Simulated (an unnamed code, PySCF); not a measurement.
Wanted: the gas-phase enthalpy of formation of NC1CCC1 at 298 K. Reaction (SMILES): NC1CCC1 + 5 C (CH4) -> 4 CC (C2H6) + CN (CH5N) [methanamine]; bond separation energy.

Structures are relaxed separately at B3LYP-D3(BJ)/def2-TZVP in the unnamed code, one conformer each, not searched for the lowest. Valence correlation only, unless marked. UHF or UKS for open shells. Spin-orbit coupling is left out. Non-relativistic. CBS marks a two-point X^-3 extrapolation of the correlation energy; Hartree-Fock from the larger set. [CCSD(T)-MP2]/basis is that difference in the basis named. Thermal terms are rigid-rotor harmonic-oscillator values from B3LYP-D3(BJ) frequencies (PySCF) at 298.15 K and 1 atm. 1 Eh = 627.5095 kcal/mol. PBE is always shown; the other two functionals were drawn at random. The atomisation route leaves out scalar relativity and anharmonic zero-point terms, the atoms' spin-orbit terms, and in the frozen-core level the core correlation. Atomic data: G2/97 table in ASE.

Tabulated enthalpies of formation of the partners: C (CH4) -17.8 kcal/mol, ATcT 1.112; CC (C2H6) -20.0 kcal/mol, ATcT 1.112; CN (CH5N) -5.0 kcal/mol, ATcT 1.112. G2/97 and CRC values are older and not checked against later work.

```json
[
 {"level": "PBE/def2-TZVPD (unnamed code)", "computed ΔH of the reaction (kcal/mol)": "-8.4", "ΔHf by atomisation and measured atoms (kcal/mol)": "-13.5"},
 {"level": "wB97M-V/def2-TZVPD (unnamed code)", "computed ΔH of the reaction (kcal/mol)": "-7.7", "ΔHf by atomisation and measured atoms (kcal/mol)": "8.1"},
 {"level": "wB97X-V/def2-TZVPD (unnamed code)", "computed ΔH of the reaction (kcal/mol)": "-8.7", "ΔHf by atomisation and measured atoms (kcal/mol)": "8.3"},
 {"level": "RI-MP2/CBS(cc-pVTZ,cc-pVQZ)+[CCSD(T)-MP2]/cc-pVTZ (unnamed code)", "computed ΔH of the reaction (kcal/mol)": "-7.6", "ΔHf by atomisation and measured atoms (kcal/mol)": "12.2"}
]
```

Q: Derive ΔHf from the reaction at each level, and compare how far the levels part by the two routes.

A: 
The partners sum to 4.0 kcal/mol (products minus other reactants), so ΔHf = (4.0 - ΔH):
- PBE/def2-TZVPD: 12.4; errors +2.6 by the reaction, -23.3 by atomisation
- wB97M-V/def2-TZVPD: 11.7; errors +1.9 by the reaction, -1.7 by atomisation
- wB97X-V/def2-TZVPD: 12.7; errors +2.9 by the reaction, -1.5 by atomisation
- RI-MP2/CBS(cc-pVTZ,cc-pVQZ)+[CCSD(T)-MP2]/cc-pVTZ: 11.6; errors +1.8 by the reaction, +2.4 by atomisation
All levels span 1.1 kcal/mol by the reaction and 25.7 by atomisation; without PBE they span 1.1 and 4.1. The errors are against the measured 9.8 kcal/mol (CRC Handbook).
